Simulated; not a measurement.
Input file:

```yaml
crystal:
  periodic: [false, false, false]
  atoms:
    - {symbol: Al, position_ang: [0.000000, -0.050510, 1.062993]}
    - {symbol: Mg, position_ang: [0.000000, -0.006161, -1.195572]}
    - {symbol: H, position_ang: [0.000000, 1.500655, 0.374215]}
basis:
  gaussian: {orbitals: 6-31G}
hamiltonian: {xc: {name: PBE0}}
```

```sh
$ dft run in.yaml --threads 1 --pin off --events-out ev --progress --plain --max-ram 2393MiB
```

The program prints:

```
302 factors; integrals over basis functions are off by at most 1.5e-4 eV
mean field evaluation 1: about -12047.3922 eV, gradient 8.7e0 eV
mean field evaluation 2: about -12047.0818 eV, gradient 1.0e1 eV
mean field evaluation 4: about -12047.9626 eV, gradient 4.1e-1 eV
mean field evaluation 8: about -12047.9679 eV, gradient 5.7e-3 eV
mean field -12047.96794289 eV, -442.7546554951 hartree, gradient 2.4e-5 eV, S^2 0.000000; 0 other end points of the search recorded, 0 dependent functions left out
reference -12047.96796801 eV, -442.7546564183 hartree; 13, 13 occupied and 15, 15 virtual orbitals, 302 factors
Total energy: -12047.96796801 eV, -442.7546564183 hartree
```

Ran on 1 thread of Intel Xeon Platinum 8488C, shared host: 0.6 s wall, 0.15 GiB peak host memory.
